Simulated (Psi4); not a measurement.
**BN (boron nitride) at U-r2SCAN/cc-pVTZ**

Aim: the energy change on altering one bond length of BN (boron nitride) at U-r2SCAN/cc-pVTZ, from 2 runs. 

The calculation is run with Psi4 1.11.

10 further runs of the same task are left out: 8 that didn't finish, 2 set aside as unsound or not needed.

## (1) The molecule

BN: 2 atoms, total charge 0, spin state triplet. SMILES: `B#N`. The shape is that of a PBE0-D4/def2-TZVP optimisation.

Bond lengths: B1–N2 1.315 Å.

## (2) Energy and forces at U-r2SCAN/cc-pVTZ

job.in

```
memory 2.2 GB

molecule {
  0 3
  B      0.000000     0.000000    -0.023520
  N      0.000000     0.000000     1.291950
  symmetry c1
}

set {
  basis                cc-pVTZ
  reference            uks
  puream               true
  e_convergence        1e-09
  d_convergence        1e-08
  scf_type             pk
  dft_radial_points    99
  dft_spherical_points 590
  maxiter              100
}

result, w = gradient('r2scan', return_wfn=True)
oeprop(w, 'MULLIKEN_CHARGES', 'MAYER_INDICES', 'LOWDIN_CHARGES', title='R2SCAN')
```

Command:

```console
$ psi4 -i job.in -o job.out -n 1
```

job.out, cut to the lines that bear on the results:

```text
[...]
  Running in c1 symmetry.
[...]
  Nuclear repulsion =   14.079532314267903
[...]
  Multiplicity = 3
[...]
  Nalpha       = 7
  Nbeta        = 5
[...]
    Number of basis functions: 60
[...]
   @UKS iter   1:   -79.22915505656763   -4.05354e-01   9.92650e-03 DIIS/ADIIS
[...]
   @UKS iter  12:   -79.39530788883209   -1.71951e-12   9.41543e-09 DIIS
[...]
   @S^2 Observed:                2.007079964E+00
[...]
    Orbital Energies [Eh]
    ---------------------
    Alpha Occupied:
       1A    -14.213096     2A     -6.723435     3A     -0.815901
       4A     -0.381114     5A     -0.349536     6A     -0.296887
       7A     -0.295520
    Alpha Virtual:
       8A     -0.070580     9A     -0.041680    10A      0.115284
      11A      0.175121    12A      0.197380    13A      0.206283
      14A      0.371293    15A      0.375659    16A      0.380754
      17A      0.492171    18A      0.502735    19A      0.523310
      20A      0.544648    21A      0.565566    22A      0.838439
      23A      0.884181    24A      1.078072    25A      1.078818
[...]
  @UKS Final Energy:   -79.39530788883209
   => Energetics <=
    Nuclear Repulsion Energy =             14.0795323142679027
    One-Electron Energy =                -134.5703484469548243
    Two-Electron Energy =                  51.8832628902774147
    DFT Exchange-Correlation Energy =     -10.7877546464226022
    Empirical Dispersion Energy =           0.0000000000000000
    VV10 Nonlocal Energy =                  0.0000000000000000
    Total Energy =                        -79.3953078888320931
[...]
 Multipole Moments:
 ------------------------------------------------------------------------------------
     Multipole            Electronic (a.u.)      Nuclear  (a.u.)        Total (a.u.)
 ------------------------------------------------------------------------------------
 L = 1.  Multiply by 2.5417464519 to convert [e a0] to [Debye]
 Dipole X            :         -0.0000000            0.0000000           -0.0000000
 Dipole Y            :          0.0000000            0.0000000            0.0000000
 Dipole Z            :         -1.5050043            0.7006475           -0.8043567
 Magnitude           :                                                    0.8043567
[...]
  -Total Gradient:
     Atom            X                  Y                   Z
    ------   -----------------  -----------------  -----------------
       1        0.000000000000    -0.000000000000     0.007580002351
       2        0.000000000000     0.000000000000    -0.007455378822
[...]
  Mulliken Charges: (a.u.)
   Center  Symbol    Alpha    Beta     Spin     Total
       1     B     3.05552  1.84627  1.20925  0.09821
       2     N     3.94448  3.15373  0.79075 -0.09821
   Total alpha =  7.00000, Total beta =  5.00000, Total charge =  0.00000
  Lowdin Charges: (a.u.)
   Center  Symbol    Alpha    Beta     Spin     Total
       1     B     3.25159  1.99379  1.25779 -0.24538
       2     N     3.74841  3.00621  0.74221  0.24538
  Total alpha =  7.00000, Total beta =  5.00000, Total charge =  0.00000
[...]
```

It took 34 s on 1 thread of Intel Xeon at 2.50GHz (Skylake/Cascade Lake), shared host; peak memory 0.73 GiB.

## (3) The distorted shape, same level

job.inp

```
memory 2200 MB

molecule system {
  0 3
  B
  N 1 r2

  r2 = 2.894
  symmetry c1
}

set globals {
  reference uks
  puream true
  e_convergence 1e-09
  d_convergence 1e-08
  scf_type pk
  dft_radial_points 99
  dft_spherical_points 590
  maxiter 100
}

energy_value, wavefunction = gradient("r2scan/cc-pVTZ", return_wfn=True)
oeprop(wavefunction, "DIPOLE", "MULLIKEN_CHARGES", "LOWDIN_CHARGES")
print_variables()
```

Command:

```console
$ psi4 job.inp job.out -n 1
```

job.out, cut to the lines that bear on the results:

```text
[...]
  Running in c1 symmetry.
[...]
  Nuclear repulsion =    6.399862603127159
[...]
  Multiplicity = 3
[...]
  Nalpha       = 7
  Nbeta        = 5
[...]
    Number of basis functions: 60
[...]
   @UKS iter   1:   -78.98278266282637   -5.95949e-01   8.20944e-03 DIIS/ADIIS
[...]
   @UKS iter  28:   -79.21886912356760   -8.52651e-14   2.52102e-09 DIIS
[...]
   @S^2 Observed:                2.965909963E+00
[...]
  @UKS Final Energy:   -79.21886912356760
   => Energetics <=
    Nuclear Repulsion Energy =              6.3998626031271595
    One-Electron Energy =                -119.0882761808202446
    Two-Electron Energy =                  44.0977515893670784
    DFT Exchange-Correlation Energy =     -10.6282071352416025
    Empirical Dispersion Energy =           0.0000000000000000
    VV10 Nonlocal Energy =                  0.0000000000000000
    Total Energy =                        -79.2188691235676004
[...]
  -Total Gradient:
     Atom            X                  Y                   Z
    ------   -----------------  -----------------  -----------------
       1        0.000000003703     0.000000000000    -0.005675289794
       2       -0.000000002943    -0.000000000000     0.005069490257
[...]
 Multipole Moments:
 ------------------------------------------------------------------------------------
     Multipole            Electronic (a.u.)      Nuclear  (a.u.)        Total (a.u.)
 ------------------------------------------------------------------------------------
 L = 1.  Multiply by 2.5417464519 to convert [e a0] to [Debye]
 Dipole X            :          0.0000001            0.0000000            0.0000001
 Dipole Y            :         -0.0000000            0.0000000           -0.0000000
 Dipole Z            :         -1.6028975            1.5414065           -0.0614910
 Magnitude           :                                                    0.0614910
[...]
  Mulliken Charges: (a.u.)
   Center  Symbol    Alpha    Beta     Spin     Total
       1     B     2.02753  2.96014 -0.93261  0.01232
       2     N     4.97247  2.03986  2.93261 -0.01232
   Total alpha =  7.00000, Total beta =  5.00000, Total charge = -0.00000
  Lowdin Charges: (a.u.)
   Center  Symbol    Alpha    Beta     Spin     Total
       1     B     2.05754  2.97035 -0.91281 -0.02788
       2     N     4.94246  2.02965  2.91281  0.02788
  Total alpha =  7.00000, Total beta =  5.00000, Total charge = -0.00000
[...]
```

Run time: 56 s. Hardware: 1 thread of Intel Xeon at 2.50GHz (Skylake/Cascade Lake), shared host; peak memory 0.69 GiB.

## (4) Results

At U-r2SCAN/cc-pVTZ:

| quantity | value |
| --- | --- |
| first shape: total energy | -79.39531 Eh |
| first shape: dipole moment | 2.04 D |
| first shape: HOMO energy (highest over α and β) | -7.58 eV |
| first shape: LUMO energy (lowest over α and β) | -5.98 eV |
| first shape: ⟨S²⟩ | 2.007 |
| first shape: largest force on an atom | 0.390 eV/Å |
| distorted shape: total energy | -79.21887 Eh |
| distorted shape: dipole moment | 0.16 D |
| distorted shape: HOMO energy (highest over α and β) | -4.70 eV |
| distorted shape: LUMO energy (lowest over α and β) | -4.08 eV |
| distorted shape: ⟨S²⟩ | 2.966 |
| distorted shape: largest force on an atom | 0.292 eV/Å |
| energy change with the B1–N2 bond stretched from 1.315 to 2.894 Å | 4.801 eV |

With the B1–N2 bond stretched from 1.315 to 2.894 Å the energy rises by 4.80 eV (111 kcal/mol). The first shape isn't relaxed at this level, so the change isn't measured from a minimum. The largest force (first shape) is 0.39 eV/Å: the shape isn't a stationary point for this species at this level. ⟨S²⟩ (distorted shape) is 2.97 where a pure triplet has 2.00: the reference is spin-contaminated.
